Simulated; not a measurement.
Input (CCSD(T)/aug-cc-pVDZ):

Input:
```yaml
crystal:
  periodic: [false, false, false]
  atoms:
    - {symbol: C, position_ang: [-0.01757571, 0.09245593, 1.57136089]}
    - {symbol: C, position_ang: [-0.00253030, 0.02041354, 0.22468106]}
    - {symbol: H, position_ang: [-0.01957867, -0.94890930, 1.97860204]}
    - {symbol: C, position_ang: [0.00393210, 1.27502722, -0.63260020]}
    - {symbol: H, position_ang: [-0.00533690, 2.15164792, 0.01652705]}
    - {symbol: H, position_ang: [0.89047130, 1.33342414, -1.28748007]}
    - {symbol: H, position_ang: [-0.86819721, 1.32921117, -1.30690294]}
    - {symbol: C, position_ang: [0.00994611, -1.24288159, -0.63099270]}
    - {symbol: H, position_ang: [0.00510366, -2.13392940, 0.00074878]}
    - {symbol: H, position_ang: [-0.86054684, -1.30287082, -1.30779127]}
    - {symbol: H, position_ang: [0.89545144, -1.29866425, -1.28839789]}
basis:
  gaussian:
    orbitals: aug-cc-pVDZ
total_charge: -1
magnetization: {spin_polarized: false}
correlation: {method: ccsd_t, electrons: outside_noble_gas}
```

Output:

```
Functional definition: HF
integrals: 0.48 GiB planned
1541 factors; integrals over basis functions are off by at most 7.9e-4 eV
mean field: 0.67 GiB planned
mean field evaluation 1: about -4226.7113 eV, gradient 3.1e1 eV
mean field evaluation 2: about -4226.7115 eV, gradient 3.1e1 eV
mean field evaluation 4: about -4230.0517 eV, gradient 4.5e0 eV
mean field evaluation 8: about -4230.1569 eV, gradient 2.3e-1 eV
mean field evaluation 16: about -4230.1459 eV, gradient 1.3e0 eV
mean field -4230.15738657 eV, -155.4554166527 hartree, gradient 1.9e-6 eV, S^2 0.000000; 0 other end points of the search recorded, 0 dependent functions left out
4 core orbitals not correlated
reference -4230.15738657 eV, -155.4554166527 hartree; 12, 12 occupied and 139, 139 virtual orbitals, 1541 factors
second order -16.33026902 eV of doubles, -0.00000000 eV of singles
coupled cluster: 1.06 GiB planned
cycle   1  -17.02850987 eV  change   -7.0e-1 eV  update   1.0e-1
cycle   2  -17.49540436 eV  change   -4.7e-1 eV  update   3.2e-2
cycle   3  -17.61058868 eV  change   -1.2e-1 eV  update   2.1e-2
cycle   4  -17.61571953 eV  change   -5.1e-3 eV  update   8.6e-3
cycle   5  -17.61170299 eV  change    4.0e-3 eV  update   6.5e-3
cycle   6  -17.61195085 eV  change   -2.5e-4 eV  update   3.3e-3
cycle   7  -17.61192069 eV  change    3.0e-5 eV  update   1.6e-3
cycle   8  -17.61154888 eV  change    3.7e-4 eV  update   7.5e-4
cycle   9  -17.61160748 eV  change   -5.9e-5 eV  update   3.2e-4
cycle  10  -17.61178558 eV  change   -1.8e-4 eV  update   1.3e-4
cycle  11  -17.61166426 eV  change    1.2e-4 eV  update   7.4e-5
cycle  12  -17.61167776 eV  change   -1.3e-5 eV  update   3.8e-5
cycle  13  -17.61166844 eV  change    9.3e-6 eV  update   2.2e-5
perturbative correction -0.71690218 eV, -0.0263456693 hartree
Total energy: -4248.48595719 eV, -156.1289791995 hartree
```

It need not be the lowest isomer of its formula. Whether it binds its extra electron was not tested at this geometry.
